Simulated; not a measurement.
# wB97X/6-31G(d) (spherical functions) run of C5H12S (tert-butyl methyl sulfide)

What is the energy change on altering one bond length of C5H12S (tert-butyl methyl sulfide) at wB97X/6-31G* (spherical functions)? 

The results are computed with an electronic-structure code.

40 further runs of the same task are left out: 40 set aside as unsound or not needed. Runs told in other sessions of the task aren't counted.

**1. The molecule**

C5H12S: 18 atoms, total charge 0, spin state singlet. As SMILES, `CSC(C)(C)C`. Geometry: relaxed at PBE0-D4/def2-TZVP. This is one conformer, not always the lowest.

Some bond lengths: C1–S2 1.795 Å, S2–C3 1.833 Å, C3–C4 1.521 Å, C3–C5 1.524 Å, C3–C6 1.521 Å, C1–H7 1.091 Å, C1–H8 1.091 Å, C1–H9 1.091 Å, C4–H10 1.092 Å, C4–H11 1.091 Å, C4–H12 1.095 Å, C5–H13 1.092 Å, C5–H14 1.094 Å, C5–H15 1.092 Å, C6–H16 1.091 Å, C6–H17 1.095 Å. Some angles: C1–S2–C3 103.4°, S2–C3–C4 110.9°, S2–C3–C5 104.0°, S2–C3–C6 110.9°, C4–C3–C5 110.0°, C4–C3–C6 110.7°, C5–C3–C6 110.0°, S2–C1–H7 112.1°, S2–C1–H8 112.1°, S2–C1–H9 105.8°.

**2. The energy at wB97X/6-31G(d) (spherical functions)**

Input file molecule.yaml:

```yaml
crystal:
  periodic: [false, false, false]
  atoms:
    - {symbol: C, position_ang: [-1.430880, -1.551030, -1.179450]}
    - {symbol: S, position_ang: [-1.295440, 0.230230, -1.001470]}
    - {symbol: C, position_ang: [0.136690, 0.435870, 0.124370]}
    - {symbol: C, position_ang: [1.403130, -0.134180, -0.496960]}
    - {symbol: C, position_ang: [0.266780, 1.945850, 0.282800]}
    - {symbol: C, position_ang: [-0.136900, -0.208410, 1.475290]}
    - {symbol: H, position_ang: [-0.543270, -1.986940, -1.639890]}
    - {symbol: H, position_ang: [-1.638550, -2.044600, -0.229110]}
    - {symbol: H, position_ang: [-2.278780, -1.720170, -1.844530]}
    - {symbol: H, position_ang: [1.335290, -1.215770, -0.631640]}
    - {symbol: H, position_ang: [1.600360, 0.321690, -1.468830]}
    - {symbol: H, position_ang: [2.259250, 0.060300, 0.157280]}
    - {symbol: H, position_ang: [0.451140, 2.428290, -0.679750]}
    - {symbol: H, position_ang: [1.104710, 2.175820, 0.946900]}
    - {symbol: H, position_ang: [-0.639650, 2.375940, 0.714880]}
    - {symbol: H, position_ang: [-1.046780, 0.195190, 1.923000]}
    - {symbol: H, position_ang: [0.699000, -0.016350, 2.155880]}
    - {symbol: H, position_ang: [-0.246090, -1.291730, 1.391240]}
basis:
  gaussian: {orbitals: 6-31G_st_-spherical.json}
hamiltonian: {xc: {name: wB97X}}
accuracy: high
output: {orbitals: {seedname: orbitals}}
```

The basis set 6-31G* is read from a file made from the Basis Set Exchange's data (not shown).

On the command line:

```bash
$ dft run molecule.yaml --threads 1 --pin off --max-ram 3480MiB --events-out events.jsonl --progress --plain --runs-dir runs
```

The log of the run:

```text
Warning: RAYON_NUM_THREADS=1 ignored (pool sized by the plan → 1); use --threads N
Functional definition: wB97X
  name "wB97X"
  parameter omega = 0.3/bohr
  parameter cx = 0.157706
  parameter cx1 = 0.726479
  parameter cx2 = 1.04760
  parameter cx3 = -5.70635
  parameter cx4 = 13.2794
  parameter css1 = -4.33879
  parameter css2 = 18.2308
  parameter css3 = -31.7430
  parameter css4 = 17.2901
  parameter cos1 = 2.37031
  parameter cos2 = -11.3995
  parameter cos3 = 6.58405
  parameter cos4 = -3.78132
  exchange = spin_sum(e_x_unif_sr(omega)*poly(b97_u_x, 1 - cx, cx1, cx2, cx3, cx4)) + cx*exact_x_sr(omega)
      + exact_x_lr(omega)
  correlation = spin_sum(e_c_pw_same_spin*poly(b97_u_same, 1, css1, css2, css3, css4))
      + integral(e_c_pw_opposite_spin*poly(b97_u_opposite, 1, cos1, cos2, cos3, cos4))
2899 factors; integrals over basis functions are off by at most 3.7e-9 eV
483 factors; integrals over basis functions are off by at most 1.7e-9 eV
mean field evaluation 1: about -16211.3520 eV, gradient 3.5e1 eV
mean field evaluation 2: about -16213.2653 eV, gradient 2.2e1 eV
mean field evaluation 4: about -16214.4221 eV, gradient 1.1e0 eV
mean field evaluation 8: about -16214.7084 eV, gradient 8.6e-2 eV
mean field evaluation 16: about -16214.7084 eV, gradient 1.3e-5 eV
mean field -16214.70839022 eV, -595.8795426164 hartree, gradient 5.3e-8 eV, S^2 0.000000; 0 other end points of the search recorded, 0 dependent functions left out
reference -16214.70838754 eV, -595.8795425181 hartree; 29, 29 occupied and 83, 83 virtual orbitals, 2899 factors
Total energy: -16214.70838754 eV, -595.8795425181 hartree
```


**3. The distorted shape**

Input file job.yaml:

```yaml
crystal:
  periodic: [false, false, false]
  atoms:
    - {symbol: C, position_ang: [-1.264739, -1.156162, -1.939746]}
    - {symbol: S, position_ang: [-1.129299, 0.625098, -1.761766]}
    - {symbol: C, position_ang: [0.302831, 0.830738, -0.635926]}
    - {symbol: C, position_ang: [1.569271, 0.260688, -1.257256]}
    - {symbol: C, position_ang: [0.432921, 2.340718, -0.477496]}
    - {symbol: C, position_ang: [0.029241, 0.186458, 0.714994]}
    - {symbol: H, position_ang: [-0.377129, -1.592072, -2.400186]}
    - {symbol: H, position_ang: [-1.638550, -2.044600, -0.229110]}
    - {symbol: H, position_ang: [-2.112639, -1.325302, -2.604826]}
    - {symbol: H, position_ang: [1.501431, -0.820902, -1.391936]}
    - {symbol: H, position_ang: [1.766501, 0.716558, -2.229126]}
    - {symbol: H, position_ang: [2.425391, 0.455168, -0.603016]}
    - {symbol: H, position_ang: [0.617281, 2.823158, -1.440046]}
    - {symbol: H, position_ang: [1.270851, 2.570688, 0.186604]}
    - {symbol: H, position_ang: [-0.473509, 2.770808, -0.045416]}
    - {symbol: H, position_ang: [-0.880639, 0.590058, 1.162704]}
    - {symbol: H, position_ang: [0.865141, 0.378518, 1.395584]}
    - {symbol: H, position_ang: [-0.079949, -0.896862, 0.630944]}
basis:
  gaussian: {orbitals: 6-31G_st_-spherical.json}
hamiltonian: {xc: {name: wB97X}}
accuracy: high
output: {orbitals: {seedname: orbitals}}
```

The basis set 6-31G* is read from a file made from the Basis Set Exchange's data (not shown).

On the command line:

```bash
$ dft run job.yaml --threads 1 --pin off --max-ram 3480MiB --events-out events.jsonl --progress --plain --runs-dir runs
```

The log of the run:

```text
Warning: RAYON_NUM_THREADS=1 ignored (pool sized by the plan → 1); use --threads N
[... 17 set-up lines as earlier in the session ...]
      + exact_x_lr(omega)
[... 1 set-up line as earlier in the session ...]
      + integral(e_c_pw_opposite_spin*poly(b97_u_opposite, 1, cos1, cos2, cos3, cos4))
2906 factors; integrals over basis functions are off by at most 3.5e-9 eV
497 factors; integrals over basis functions are off by at most 1.8e-9 eV
mean field evaluation 1: about -16207.8346 eV, gradient 3.5e1 eV
mean field evaluation 2: about -16209.6040 eV, gradient 2.3e1 eV
mean field evaluation 4: about -16210.9071 eV, gradient 1.6e0 eV
mean field evaluation 8: about -16211.1814 eV, gradient 1.2e-1 eV
mean field evaluation 16: about -16211.1815 eV, gradient 1.5e-4 eV
mean field -16211.18149181 eV, -595.7499314904 hartree, gradient 3.1e-8 eV, S^2 0.000000; 0 other end points of the search recorded, 0 dependent functions left out
reference -16211.18148907 eV, -595.7499313899 hartree; 29, 29 occupied and 83, 83 virtual orbitals, 2906 factors
Total energy: -16211.18148907 eV, -595.7499313899 hartree
```


**4. Summary of results**

At wB97X/6-31G* (spherical functions):

| quantity | value |
| --- | --- |
| first shape: total energy | -595.87954 Eh |
| first shape: HOMO energy | -8.46 eV |
| first shape: LUMO energy | 3.87 eV |
| first shape: HOMO–LUMO gap | 12.33 eV |
| distorted shape: total energy | -595.74993 Eh |
| distorted shape: HOMO energy | -8.43 eV |
| distorted shape: LUMO energy | 0.68 eV |
| distorted shape: HOMO–LUMO gap | 9.12 eV |
| energy change with the C1–H8 bond stretched from 1.091 to 1.964 Å | 3.527 eV |

**Reading.** With the C1–H8 bond stretched from 1.091 to 1.964 Å the energy rises by 3.53 eV (340 kJ/mol). The first shape isn't relaxed at this level, so the change isn't measured from a minimum. A restricted reference can't describe the breaking bond well at this length.

Of two timed runs behind this (inputs of 18 atoms), the shorter took 64 s of wall time and the longer 68 s, on one thread of Arm Neoverse V2. The hosts were shared, so the times are rough. The program was a development build.
